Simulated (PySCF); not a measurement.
# Basis set benchmark on one molecule

Molecule: 2-Chlorothiophene (Clc1cccs1, C$_{4}$H$_{3}$ClS).

Geometry (Å), atoms numbered from 1 in this order:
```xyz
9

Cl    2.731    0.622   -1.024
C     1.133    0.387   -0.461
C     0.593   -0.769    0.041
C    -0.770   -0.595    0.411
C    -1.227    0.675    0.182
S    -0.006    1.685   -0.486
H     1.158   -1.696    0.135
H    -1.390   -1.387    0.831
H    -2.221    1.078    0.371
```

Geometry PBE0-D3(BJ)/def2-SVP throughout; GIAO in PySCF, gas phase, one conformer, non-relativistic; equivalent atoms averaged; functional PBE0.

Reference values (estimated from measurements, as parent shift plus tabulated substituent increments; solution, not stated per compound (mostly CDCl3 or CCl4); Pretsch, Buehlmann, Badertscher, Structure Determination of Organic Compounds, 4th ed. (2009)): δ(H7) = 6.79 ppm, δ(H8) = 6.74 ppm, δ(H9) = 6.92 ppm. Computed shifts are taken against TMS, calculated as an isolated molecule at each level.

Task: How do the basis sets STO-3G, 6-31G, pcSseg-0, 6-31G*, def2-SVP, cc-pVDZ, pcSseg-1, aug-cc-pVDZ, 6-311+G(2d,p), def2-TZVP, cc-pVTZ, IGLO-III, pcSseg-2 perform against the reference? Times are CPU seconds on shared hosts with different chips, so compare them loosely.

Result: 
```tsv
basis set	functions	H7	H8	H9	mean abs. error H	core-s
STO-3G	41	6.14	6.24	6.60	0.49	2.7
6-31G	68	6.89	6.97	6.99	0.13	5.4
pcSseg-0	68	6.61	6.76	6.71	0.14	4.8
6-31G*	98	6.68	6.72	6.67	0.13	7.3
def2-SVP	107	6.63	6.67	6.61	0.18	7
cc-pVDZ	107	6.70	6.76	6.82	0.07	9.3
pcSseg-1	131	6.96	6.96	6.91	0.13	11
aug-cc-pVDZ	173	6.98	7.00	7.16	0.23	18
6-311+G(2d,p)	196	7.01	7.00	7.16	0.24	18
def2-TZVP	216	7.02	7.04	7.11	0.24	21
cc-pVTZ	230	6.92	6.95	7.09	0.17	27
IGLO-III	258	6.97	6.93	7.08	0.18	30
pcSseg-2	272	7.08	7.07	7.13	0.28	29
```

For 1H the closest is cc-pVDZ (0.07 ppm) and the furthest STO-3G (0.49 ppm). Where a smaller basis beats a larger one, errors probably cancel; the largest sets show where the functional converges. One molecule is a small sample, and vibrational and solvent effects are absent from the calculation.

A small basis that lands close on one nucleus may do so by chance; judge by the trend and by all nuclei.

Hardware used for the timed runs behind this: one thread of Arm Neoverse V1 or Arm Neoverse V2 (where recorded). Some machines were shared with other jobs.
